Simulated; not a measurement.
Molecule: C2H6BS (charge 0, doublet). It need not be the lowest isomer of its formula. SMILES: C[B]SC
Geometry from a B3LYP-D3(BJ)/def2-TZVP optimisation:
```
B
C 1 1.5507
H 2 1.0943 1 110.11
H 2 1.0943 3 105.92 1 -118.99
H 2 1.0955 3 108.07 4 -115.60
S 1 1.7442 2 130.01 3 121.93
C 6 1.8343 1 105.15 2 180.00
H 7 1.0865 6 109.89 1 -60.27
H 7 1.0865 8 110.24 6 -121.27
H 7 1.0887 8 109.88 9 -121.24
```
Charge 0, spin multiplicity 2.


Property: enthalpy of formation at 298 K (from the atomisation energy, B3LYP-D3(BJ)/def2-TZVP harmonic zero-point and thermal terms from the program, and the atoms' enthalpies of formation in the G2/97 table, which holds older values for B and Si; no spin-orbit terms, and no core term in the frozen-core levels), in kcal/mol. Correlated levels leave the core frozen unless marked. Open shells are spin-unrestricted. Spin-orbit coupling is left out. Non-relativistic. The coupled-cluster limit lacks core correlation, which all-electron functionals hold. CBS(X,Y): correlation extrapolated as X^-3; Hartree-Fock from the larger set. [CCSD(T)-MP2]/basis is that difference in the basis named.

```csv
level,program,enthalpy of formation at 298 K (kcal/mol)
HF/aug-cc-pV(D+d)Z,unnamed code,247.7
wB97M-V/def2-TZVPD,unnamed code,27.5
MP2/cc-pV(Q+d)Z,unnamed code,30.0
"MP2/CBS(cc-pV(T+d)Z,cc-pV(Q+d)Z)",unnamed code,21.6
RI-MP2/cc-pV(Q+d)Z,unnamed code,30.1
SCS-MP2/6-31G*,unnamed code,106.7
CCSD/cc-pV(T+d)Z,unnamed code,64.3
CCSD(T)/6-31G,unnamed code,161.7
"RI-MP2/CBS(cc-pV(T+d)Z,cc-pV(Q+d)Z)+[CCSD(T)-MP2]/cc-pV(Q+d)Z",unnamed code,32.1
"CCSD(T)/CBS(aug-cc-pV(T+d)Z,aug-cc-pV(Q+d)Z)",unnamed code,32.5
```
